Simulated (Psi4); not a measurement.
# C2H4N+ (SMILES CC#[NH+]) at CCSD/pcSseg-1

Aim: the electrostatic solvation energy at fixed shape (IEF-PCM, acetonitrile) of C2H4N+ at CCSD/pcSseg-1, from 2 runs. 

Program for the calculation: Psi4 1.11.

2 further runs of the same task are left out: 2 set aside as unsound or not needed.

### 1 The molecule

The species is C2H4N+ (7 atoms), meant as a singlet with charge +1. As SMILES, `CC#[NH+]`. Geometry: relaxed at GFN2-xTB.

Bond lengths: C1–C2 1.386 Å, C2–N3 1.148 Å, C1–H4 1.095 Å, C1–H5 1.095 Å, C1–H6 1.095 Å, N3–H7 1.002 Å. Angles: C1–C2–N3 179.8°, C2–C1–H4 110.0°, C2–C1–H5 110.2°, C2–C1–H6 110.2°, C2–N3–H7 179.6°, H4–C1–H5 108.8°, H4–C1–H6 108.8°, H5–C1–H6 108.8°.

### 2 The energy at CCSD/pcSseg-1

input.in reads:

```
memory 1600 MB

molecule molecule1 {
  1 1
  C     -0.685640     0.519420    -0.277750
  C      0.367920    -0.273690     0.149730
  N      1.239250    -0.933880     0.500800
  H     -1.494910    -0.109310    -0.664790
  H     -0.352000     1.194970    -1.072680
  H     -1.070300     1.117170     0.555560
  H      1.995680    -1.514690     0.809120
  symmetry c1
}

set globals {
  basis pcSseg-1
  reference rhf
  scf_type pk
  freeze_core true
}

e_tot = energy('ccsd')
print_variables()
```

Run with:

```console
$ psi4 -i input.in -o input.out -n 1
```

input.out:

```text
[...]
  Running in c1 symmetry.
[...]
  Nuclear repulsion =   66.184252515091089
[...]
  Multiplicity = 1
[...]
  Nalpha       = 11
  Nbeta        = 11
[...]
    Number of basis functions: 71
[...]
   @RHF iter   1:  -132.14796488746259   -3.37928e-01   4.52463e-03 DIIS/ADIIS
[...]
   @RHF iter  10:  -132.20956709878095   -1.61720e-11   9.07311e-09 DIIS
[...]
    Orbital Energies [Eh]
    ---------------------
    Doubly Occupied:
       1A    -15.892539     2A    -11.622745     3A    -11.485414
       4A     -1.561050     5A     -1.302624     6A     -1.126918
       7A     -0.925988     8A     -0.868539     9A     -0.868477
      10A     -0.760826    11A     -0.760795
[...]
  @RHF Final Energy:  -132.20956709878095
   => Energetics <=
    Nuclear Repulsion Energy =             66.1842525150910888
    One-Electron Energy =                -302.4358096622510743
    Two-Electron Energy =                 104.0419900483790343
    Total Energy =                       -132.2095670987809513
[...]
 Multipole Moments:
 ------------------------------------------------------------------------------------
     Multipole            Electronic (a.u.)      Nuclear  (a.u.)        Total (a.u.)
 ------------------------------------------------------------------------------------
 L = 1.  Multiply by 2.5417464519 to convert [e a0] to [Debye]
 Dipole X            :          2.1523695           -1.9917418            0.1606277
 Dipole Y            :         -1.6173353            1.4888568           -0.1284785
 Dipole Z            :          0.8727665           -0.8056220            0.0671445
 Magnitude           :                                                    0.2163709
[...]
      * MP2 total energy                      = -132.646256858777377
[...]
      * CCSD total energy                     = -132.667496925889225
[...]
```

Wall time 6.6 s (1 thread of Intel Xeon 6975P-C (Granite Rapids), shared host); peak memory 0.41 GiB.

### 3 A single-point energy at CCSD/pcSseg-1 (IEF-PCM acetonitrile)

input.dat reads:

```
memory 1600 MB

molecule system {
  1 1
  C     -0.685640     0.519420    -0.277750
  C      0.367920    -0.273690     0.149730
  N      1.239250    -0.933880     0.500800
  H     -1.494910    -0.109310    -0.664790
  H     -0.352000     1.194970    -1.072680
  H     -1.070300     1.117170     0.555560
  H      1.995680    -1.514690     0.809120
  units angstrom
  symmetry c1
}

set basis pcSseg-1
set reference rhf
set scf_type pk
set freeze_core true
set pcm true

pcm = {
  Units = Angstrom
  Medium {
    SolverType = IEFPCM
    Solvent = Acetonitrile
  }
  Cavity {
    Type = GePol
    RadiiSet = UFF
    Scaling = False
    Area = 0.5
    Mode = Implicit
  }
}

energy_value, wavefunction = energy("ccsd", return_wfn=True)
```

Run with:

```console
$ psi4 -n 1 input.dat output.dat
```

output.dat:

```text
[...]
  Running in c1 symmetry.
[...]
  Nuclear repulsion =   66.184252515091103
[...]
  Multiplicity = 1
[...]
  Nalpha       = 11
  Nbeta        = 11
[...]
    Number of basis functions: 71
[...]
   @RHF iter   1:  -132.24988577134067   -4.39188e-01   4.49726e-03 ADIIS/DIIS
[...]
   @RHF iter  10:  -132.31179514328537   -1.77351e-11   7.59053e-09 DIIS
[...]
    Orbital Energies [Eh]
    ---------------------
    Doubly Occupied:
       1A    -15.690936     2A    -11.422610     3A    -11.290864
       4A     -1.359347     5A     -1.104310     6A     -0.924455
       7A     -0.730383     8A     -0.669614     9A     -0.669550
      10A     -0.562354    11A     -0.562318
[...]
  @RHF Final Energy:  -132.31179514328537
   => Energetics <=
    Nuclear Repulsion Energy =             66.1842525150911030
    One-Electron Energy =                -302.3697520207432490
    Two-Electron Energy =                 103.9762041988663839
    PCM Polarization Energy =              -0.1024998364995812
    Total Energy =                       -132.3117951432853658
[...]
 Multipole Moments:
 ------------------------------------------------------------------------------------
     Multipole            Electronic (a.u.)      Nuclear  (a.u.)        Total (a.u.)
 ------------------------------------------------------------------------------------
 L = 1.  Multiply by 2.5417464519 to convert [e a0] to [Debye]
 Dipole X            :          2.2203756           -1.9917418            0.2286339
 Dipole Y            :         -1.6690564            1.4888568           -0.1801996
 Dipole Z            :          0.9006527           -0.8056220            0.0950307
 Magnitude           :                                                    0.3062289
[...]
      * MP2 total energy                      = -132.748262532931335
[...]
      * CCSD total energy                     = -132.769628446995682
[...]
```

It took 7.2 s on 1 thread of Intel Xeon 6975P-C (Granite Rapids), shared host; peak memory 0.42 GiB.

### 4 What came out

At CCSD/pcSseg-1, 3 core orbitals frozen:

| quantity | value |
| --- | --- |
| gas phase: total energy | -132.66750 Eh |
| gas phase: HOMO energy (Hartree–Fock orbitals) | -20.70 eV |
| gas phase: LUMO energy (Hartree–Fock orbitals) | -2.42 eV |
| gas phase: HOMO–LUMO gap (Hartree–Fock orbitals) | 18.28 eV |
| gas phase: correlation energy (3 core orbitals frozen) | -457.9 mEh |
| gas phase: T1 diagnostic | 0.014 |
| IEF-PCM, acetonitrile: total energy | -132.76963 Eh |
| IEF-PCM, acetonitrile: HOMO energy (Hartree–Fock orbitals) | -15.30 eV |
| IEF-PCM, acetonitrile: LUMO energy (Hartree–Fock orbitals) | 3.00 eV |
| IEF-PCM, acetonitrile: HOMO–LUMO gap (Hartree–Fock orbitals) | 18.31 eV |
| IEF-PCM, acetonitrile: correlation energy (3 core orbitals frozen) | -457.8 mEh |
| IEF-PCM, acetonitrile: solvent term in the energy | -269.1 kJ/mol |
| IEF-PCM, acetonitrile: T1 diagnostic | 0.014 |
| energy change from gas to solvent at fixed shape | -2.779 eV |

In words: The solvent model (IEF-PCM, acetonitrile) lowers the energy by 2.78 eV (−64 kcal/mol) at the same shape. It holds the electrostatic part alone, without cavity or dispersion terms.
